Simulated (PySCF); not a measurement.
Gas-phase reaction: 2 AlCl2 + Cl2 + 2 NH2 + 2 H → 2 AlCl3.NH3

Computed with PySCF (xtb for GFN2) and rigid-rotor harmonic-oscillator thermochemistry at 1 bar. † marks an energy on the PBE0/def2-TZVP geometry and frequencies; other levels use their own. MP2 and CCSD(T) freeze the core. 6-31G* has spherical d functions here. Open shells (unrestricted): AlCl2 (multiplicity 2), NH2 (multiplicity 2), H (multiplicity 2); the rest are closed-shell singlets. GFN2 has no spin-polarisation term. B3LYP is the form with VWN-RPA correlation. Adducts (AlCl3.NH3) have no counterpoise correction, and HF, PBE, BLYP, B3LYP and PBE0 lack dispersion. MP2 isn't extrapolated to the basis-set limit; its ΔH°(298 K) is -1961.4 kJ in def2-SVP and -1956.3 kJ in def2-TZVPP. CCSD(T) isn't extrapolated to the basis-set limit. The harmonic model lacks anharmonicity and excited electronic states, which grow with temperature; levels with a mode under 35 cm⁻¹ are left out. Soft modes under 120 cm⁻¹ make the harmonic entropy rough for AlCl3.NH3.

```tsv
level	ΔE electronic, kJ	ΔH°(298 K), kJ	ΔS°(298 K), J/K	ΔG°(1800 K), kJ
B3LYP/6-31G*	-1964	-1868	-671	-666
BLYP/def2-TZVP†	-1860	-1765	-677	-554
CCSD(T)/def2-SVP†	-2015	-1921	-677	-710
GFN2-xTB	-2072	-1989	-657	-826
HF/def2-TZVP†	-1680	-1586	-677	-375
M06-2X/def2-TZVP†	-2015	-1921	-677	-709
MP2/def2-TZVPP†	-2051	-1956	-677	-745
PBE0/def2-QZVP†	-1949	-1854	-677	-643
LDA/def2-TZVP†	-2158	-2063	-677	-852
ωB97M-V/def2-TZVP†	-2036	-1941	-677	-730
```
ΔH° is lowest at LDA/def2-TZVP† and highest at HF/def2-TZVP†. No reference value is set beside these.
